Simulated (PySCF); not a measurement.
**Two-dimensional NMR puzzle**

Compound of formula C3H6N2. Correlations simulated from computed shifts and couplings:

HSQC (one-bond C–H):
| δH | δC | ¹J(C,H) (Hz) |
| --- | --- | --- |
| 2.79 | 41.4 | 143 |

HMBC (two and three bonds, |J| ≥ 2.5 Hz):
| δH | δC [abs. J in Hz] |
| --- | --- |
| 2.79 | 122.3 [3.7], 41.4 [3.9] |

Carbons without hydrogens: δ 122.3.

PySCF 2.14 calculation with J couplings at B3LYP/pcJ-1 (spin–dipole term only in couplings to heteroatoms), shieldings: GIAO PBE0/pcSseg-1 and coordinates at the GFN2-xTB level; one computed conformer, isolated molecule, averaged over atoms made equivalent by symmetry, fast rotation or ring inversion, relativity neglected.

Shifts are taken against calculated references (same method and geometry level): TMS for ¹H, ¹³C.

Exchangeable hydrogens are left out of these lists, and C,H couplings along chains are those of one rotamer, so weak HMBC peaks may be missing or extra.

Work out the connectivity.

## Answers

`InChI=1S/C3H6N2/c1-5(2)3-4/h1-2H3`.

Mapped SMILES: `[CH3:1][N:2]([CH3:3])[C:4]#[N:5]`. Each H is labelled by its parent atom.

- δC 122.3 is C4, a nitrile carbon.
- δC 41.4 is C1/C3, a methyl carbon bonded to N (δH 2.79).
- HMBC from δH 2.79 reaches the proton-free carbon C4.

Shifts are as computed. Against solution values, carbons near 30 ppm lie about +3 ppm off and those near 130 ppm about +5 ppm. Of 1211 compounds with measured shifts, 218 miss one by over three times the rms of a fit or turn the order of signals round; such compounds aren't used in these exercises.

Wall time of the runs with 11 atoms in the input: PBE0/pcSseg-1 NMR shielding, 5.4 s; B3LYP/pcJ-1 indirect spin-spin coupling, 12 s. They ran on one thread (processor not recorded). Each time covers all that its run computed.
